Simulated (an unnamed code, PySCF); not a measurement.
Species: CH$_{7}$Si$_{2}$, net charge 0, doublet state. SMILES: [SiH3][SiH]C
Geometry: optimised at B3LYP-D3(BJ)/def2-TZVP (unnamed code).

Wanted: enthalpy of formation at 298 K, in kcal/mol. Terms: spin-orbit terms left out; no dispersion term unless named; valence correlation only; 6-31G* and kin with 6d, 5d where marked; non-relativistic; UHF or UKS for open shells. Basis-set limits of correlation are two-point, X^-3; Hartree-Fock from the larger set. Ab initio and DFT rows: single points at B3LYP-D3(BJ) geometries (unnamed code), with unscaled harmonic terms from B3LYP/6-31G* (unnamed code) at its own minima, enthalpies of formation by atomisation with measured atoms.

| species | coefficient | E at M06-2X/6-31G* (5d) (PySCF), Eh | E at wB97M-V/def2-TZVPD (unnamed code), Eh | H(298 K) - E, kcal/mol |
|---|---|---|---|---|
| C[SiH][SiH3] | +1 | -621.12775 | -621.19539 | 48.31 |
| C atom | -1 | -37.82757 | -37.84643 | - |
| H atom | -7 | -0.49667 | -0.49411 | - |
| Si atom | -2 | -289.32340 | -289.35271 | - |

The atoms take no thermal term, since their enthalpies of formation at 0 K are used: the result is the sum of coefficient times E, plus the molecule's thermal term, plus number times (enthalpy of formation minus H(298) - H(0)) over the atoms. Measured values of the atoms (G2/97 table in ASE), kcal/mol:

```tsv
atom	number	enthalpy of formation of the gas at 0 K	H(298) - H(0) of the element's standard state
C	1	169.98	0.25
H	7	51.63	1.01
Si	2	106.60	0.76
```

Coupled cluster (unnamed code) is a level with limits of its own, used here on species with T1 under 0.025 (0.045 for open shells) and stable references: CCSD(T)/CBS(aug-cc-pV(T+d)Z,aug-cc-pV(Q+d)Z). Value to compare with, CCSD(T)/CBS(aug-cc-pV(T+d)Z,aug-cc-pV(Q+d)Z) (unnamed code): 38.5 kcal/mol. 1 Eh = 627.5095 kcal/mol.

**Question.** Work the quantity out at each level, and compare with CCSD(T)/CBS(aug-cc-pV(T+d)Z,aug-cc-pV(Q+d)Z) (unnamed code).

**Answer.** 
- M06-2X/6-31G* (5d): the sum of coefficient times E is -1.17669 Eh, or -738.38 kcal/mol; the thermal terms add 48.31; the atoms' measured terms add 735.75. Result: 45.7 kcal/mol. Its difference against CCSD(T)/CBS(aug-cc-pV(T+d)Z,aug-cc-pV(Q+d)Z) (unnamed code) is 7.2 kcal/mol.
- wB97M-V/def2-TZVPD: the sum of coefficient times E is -1.18477 Eh, or -743.45 kcal/mol; the thermal terms add 48.31; the atoms' measured terms add 735.75. Result: 40.6 kcal/mol. Its difference against CCSD(T)/CBS(aug-cc-pV(T+d)Z,aug-cc-pV(Q+d)Z) (unnamed code) is 2.1 kcal/mol.
